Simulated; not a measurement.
## Molecular dynamics of H4OSi

The input (input.yaml):

```yaml
crystal:
  periodic: [false, false, false]
  atoms:
    - { symbol: Si, position_ang: [0.156373, 0.044684, -0.330107] }
    - { symbol: O, position_ang: [0.692667, 0.183097, 1.480955] }
    - { symbol: H, position_ang: [0.557968, -0.627013, 1.985674] }
    - { symbol: H, position_ang: [1.52408, -0.021455, 0.538505] }
    - { symbol: H, position_ang: [-0.70808, 1.232291, -0.535812] }
    - { symbol: H, position_ang: [-0.802509, -1.093003, -0.320614] }
basis:
  gaussian: { orbitals: "6-31G*" }
hamiltonian:
  xc: { name: BHLYP }
md:
  timestep: 0.5
  n_steps: 200
  ensemble: nve
  temperature: 100.0
  initial_velocities: maxwell_boltzmann
  seed: 3739
```

Run as:

```bash
$ dft run input.yaml --threads 1 --pin off --max-ram 2048MiB --backend cpu --events-out ev --progress --plain --runs-dir out
```

It starts at the highest image of a converged band. Of that band: Neighbouring images differ by up to 2.4 eV, so the band resolves the path poorly. A vibrational analysis at the climbing image gives one clearly imaginary mode, 1749i cm⁻¹: a first-order saddle point.

Output, in part (one step line in 7, the closing report, with atoms numbered from 0):

```
md step     0: t =     0.00 fs  T =   100.0 K  F+E_penalty+E_count = -9985.01495920 eV  E_kin = 0.051704 eV  conserved = -9984.96325520 eV  (22 SCF iters)
md step     7: t =     3.50 fs  T =    76.0 K  F+E_penalty+E_count = -9985.00245383 eV  E_kin = 0.039303 eV  conserved = -9984.96315112 eV  (22 SCF iters)
md step    14: t =     7.00 fs  T =    48.7 K  F+E_penalty+E_count = -9984.98814690 eV  E_kin = 0.025176 eV  conserved = -9984.96297043 eV  (22 SCF iters)
md step    21: t =    10.50 fs  T =    68.1 K  F+E_penalty+E_count = -9984.99792812 eV  E_kin = 0.035198 eV  conserved = -9984.96273009 eV  (25 SCF iters)
md step    28: t =    14.00 fs  T =   479.8 K  F+E_penalty+E_count = -9985.21000736 eV  E_kin = 0.248097 eV  conserved = -9984.96191009 eV  (24 SCF iters)
md step    35: t =    17.50 fs  T =  2614.1 K  F+E_penalty+E_count = -9986.31434977 eV  E_kin = 1.351570 eV  conserved = -9984.96277940 eV  (23 SCF iters)
md step    42: t =    21.00 fs  T =  5622.2 K  F+E_penalty+E_count = -9987.87446763 eV  E_kin = 2.906902 eV  conserved = -9984.96756544 eV  (23 SCF iters)
md step    49: t =    24.50 fs  T =  5414.5 K  F+E_penalty+E_count = -9987.76489745 eV  E_kin = 2.799509 eV  conserved = -9984.96538846 eV  (23 SCF iters)
md step    56: t =    28.00 fs  T =  3685.9 K  F+E_penalty+E_count = -9986.86944001 eV  E_kin = 1.905758 eV  conserved = -9984.96368192 eV  (23 SCF iters)
md step    63: t =    31.50 fs  T =  2500.8 K  F+E_penalty+E_count = -9986.25605091 eV  E_kin = 1.292990 eV  conserved = -9984.96306044 eV  (23 SCF iters)
md step    70: t =    35.00 fs  T =  2700.8 K  F+E_penalty+E_count = -9986.36146696 eV  E_kin = 1.396401 eV  conserved = -9984.96506593 eV  (23 SCF iters)
md step    77: t =    38.50 fs  T =  2044.2 K  F+E_penalty+E_count = -9986.01780519 eV  E_kin = 1.056959 eV  conserved = -9984.96084655 eV  (23 SCF iters)
md step    84: t =    42.00 fs  T =  3558.3 K  F+E_penalty+E_count = -9986.80888331 eV  E_kin = 1.839776 eV  conserved = -9984.96910702 eV  (23 SCF iters)
md step    91: t =    45.50 fs  T =  2797.6 K  F+E_penalty+E_count = -9986.41016064 eV  E_kin = 1.446479 eV  conserved = -9984.96368186 eV  (23 SCF iters)
md step    98: t =    49.00 fs  T =  3467.4 K  F+E_penalty+E_count = -9986.75501117 eV  E_kin = 1.792773 eV  conserved = -9984.96223860 eV  (23 SCF iters)
md step   105: t =    52.50 fs  T =  6053.8 K  F+E_penalty+E_count = -9988.09884250 eV  E_kin = 3.130059 eV  conserved = -9984.96878389 eV  (23 SCF iters)
md step   112: t =    56.00 fs  T =  4072.6 K  F+E_penalty+E_count = -9987.06581374 eV  E_kin = 2.105717 eV  conserved = -9984.96009664 eV  (23 SCF iters)
md step   119: t =    59.50 fs  T =  3311.7 K  F+E_penalty+E_count = -9986.67973632 eV  E_kin = 1.712289 eV  conserved = -9984.96744734 eV  (24 SCF iters)
md step   126: t =    63.00 fs  T =  1221.4 K  F+E_penalty+E_count = -9985.59363518 eV  E_kin = 0.631533 eV  conserved = -9984.96210254 eV  (24 SCF iters)
md step   133: t =    66.50 fs  T =  2584.3 K  F+E_penalty+E_count = -9986.30033049 eV  E_kin = 1.336196 eV  conserved = -9984.96413481 eV  (24 SCF iters)
md step   140: t =    70.00 fs  T =  5142.0 K  F+E_penalty+E_count = -9987.62613404 eV  E_kin = 2.658640 eV  conserved = -9984.96749429 eV  (22 SCF iters)
md step   147: t =    73.50 fs  T =  5127.4 K  F+E_penalty+E_count = -9987.61564064 eV  E_kin = 2.651069 eV  conserved = -9984.96457114 eV  (23 SCF iters)
md step   154: t =    77.00 fs  T =  4578.8 K  F+E_penalty+E_count = -9987.33278853 eV  E_kin = 2.367398 eV  conserved = -9984.96539017 eV  (25 SCF iters)
md step   161: t =    80.50 fs  T =  3289.4 K  F+E_penalty+E_count = -9986.66421583 eV  E_kin = 1.700768 eV  conserved = -9984.96344764 eV  (23 SCF iters)
md step   168: t =    84.00 fs  T =  3304.0 K  F+E_penalty+E_count = -9986.67477238 eV  E_kin = 1.708315 eV  conserved = -9984.96645761 eV  (24 SCF iters)
md step   175: t =    87.50 fs  T =  3163.2 K  F+E_penalty+E_count = -9986.59748237 eV  E_kin = 1.635481 eV  conserved = -9984.96200181 eV  (23 SCF iters)
md step   182: t =    91.00 fs  T =  4474.5 K  F+E_penalty+E_count = -9987.27913075 eV  E_kin = 2.313509 eV  conserved = -9984.96562137 eV  (23 SCF iters)
md step   189: t =    94.50 fs  T =  4376.6 K  F+E_penalty+E_count = -9987.22675516 eV  E_kin = 2.262855 eV  conserved = -9984.96390045 eV  (23 SCF iters)
md step   196: t =    98.00 fs  T =  4601.6 K  F+E_penalty+E_count = -9987.34481141 eV  E_kin = 2.379232 eV  conserved = -9984.96557953 eV  (23 SCF iters)
md step   200: t =   100.00 fs  T =  4305.4 K  F+E_penalty+E_count = -9987.19220782 eV  E_kin = 2.226050 eV  conserved = -9984.96615747 eV  (24 SCF iters)
Total energy: -9987.19233894 eV, -367.0225488941 hartree
Atom 0 at     0.158808     0.095450    -0.252003 Å, force     0.318419    -0.793146    -0.302848 eV/Å
Atom 1 at     0.652745    -0.004964     1.527140 Å, force    -1.564285     3.094127    -3.089912 eV/Å
Atom 2 at     0.707231     0.954841     1.830692 Å, force    -0.090413    -2.109893    -0.254615 eV/Å
Atom 3 at     1.305804    -0.432173    -0.926317 Å, force     0.812205    -0.877782    -0.083298 eV/Å
Atom 4 at     0.162144     1.315180    -1.292651 Å, force    -0.499400    -0.327822     2.175988 eV/Å
Atom 5 at    -1.037902    -0.776580    -0.853166 Å, force     1.023474     1.014516     1.554686 eV/Å
Dipole moment:    -0.133366     0.395931     0.018247 e Å
```

All steps were run. The conserved energy stayed within 1.4 meV per atom of its start (net change -0.48 meV per atom), so the integration is sound. The kinetic energy rose, since the run started high on the potential surface and went downhill. A run of 0.1 ps of so small a system gives no equilibrium averages. The orbitals stay closed-shell, which can raise the energy where a bond breaks towards radicals; this wasn't checked here.

Between its relaxed ends the band would form O2–H4 and break Si1–H4. These pairs go: O2–H4 1.27 → 2.57 Å, Si1–H4 1.62 → 1.43 Å. In the last frame they stand as before the step (other bonds may differ from the relaxed reactants and products). These pairs come and go: their bonding changes 6 times, last at 66 of 100 fs, so the outcome isn't settled. It ends as one piece, H4OSi. Pairs count as bonded within 1.25 times the sum of covalent radii (0.12 Å more for H–H).

Last frame:

```xyz
6
Properties=species:S:1:pos:R:3
Si 0.159 0.095 -0.252
O 0.653 -0.005 1.527
H 0.707 0.955 1.831
H 1.306 -0.432 -0.926
H 0.162 1.315 -1.293
H -1.038 -0.777 -0.853
```

Time of the run: 2.8 min on 1 thread of Arm Neoverse V2, with other jobs on the host, peak memory 0.082 GiB.
